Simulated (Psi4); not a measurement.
CH6Si, charge -1, doublet, at the geometry of the source list (a state made from the parent by changing its charge; the spin is typed, not shown lowest) (a gas-phase anion, which may not be bound at this level).

The Psi4 input:
```
memory 2 GB

molecule {
-1 2
Si   -0.90600000    0.10350000   -0.02030000
C     0.97630000   -0.11150000    0.02190000
H    -1.47950000   -0.79850000   -1.02150000
H    -1.23290000    1.48800000   -0.36840000
H    -1.46450000   -0.21230000    1.29620000
H     1.25200000   -1.13100000    0.27800000
H     1.43280000    0.54590000    0.75700000
H     1.42180000    0.11590000   -0.94280000
}

set {
  basis 6-31g**
  reference uhf
  freeze_core true
  mp2_type conv
  scf_type pk
  puream true
  d_convergence 1e-8
}

energy('mp2')
print_variables()
```

**Question.** What MP2 correlation energy does MP2/6-31G** (Psi4) give?

**Answer.** -0.2613 Eh

**Question.** Give the number of basis functions at the level MP2/6-31G**.

**Answer.** 62

**Question.** Predict the nuclear repulsion energy from MP2/6-31G**.

**Answer.** 62.7767 Eh

A gas-phase anion may not be bound at this level; its values then depend on the basis.

These values belong to the state on which the SCF converged, which isn't shown to be the lowest.
